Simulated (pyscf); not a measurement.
H₃C–O–Al [singlet] + H₂ -> H₃C–O–AlH₂, an insertion (singlet surface; H–H broken, Al–H, Al–H formed). Optimised with ωB97X-D3(BJ)/def2-SVP in PySCF. Energies in eV from the separated reactants.

Small-basis levels: PySCF, no dispersion term, spherical d functions. 

In single points MP2/6-31G* puts the saddle at 3.30 eV and the reaction energy at -0.54 eV. Should these be trusted to within a few kcal/mol? Compare with ωB97M-D3(BJ)/def2-TZVP.

ωB97M-D3(BJ)/def2-TZVP gives ΔE‡ = 2.89 eV and ΔE = -0.63 eV. MP2/6-31G* lies 0.41 eV over it in the barrier and 0.09 eV over it in the reaction energy, so on this step it does not hold to within 0.13 eV. ωB97M-D3(BJ)/def2-TZVP has limits of its own. The same reactants have a lower exit, to H₃C–OH + AlH [singlet] (highest point, the separated products, at +1.93 eV at ωB97M-D3(BJ)/def2-TZVP, against +2.89 eV here). H₃C–O–AlH₂ lies 1.06 eV over its isomer H₃C–AlH–OH (electronic energy, ωB97M-D3(BJ)/def2-TZVP). This is the saddle that the search found; another between the same sides may lie lower. One closed-shell reference is unstable to symmetry breaking; treat the single-reference values with care.
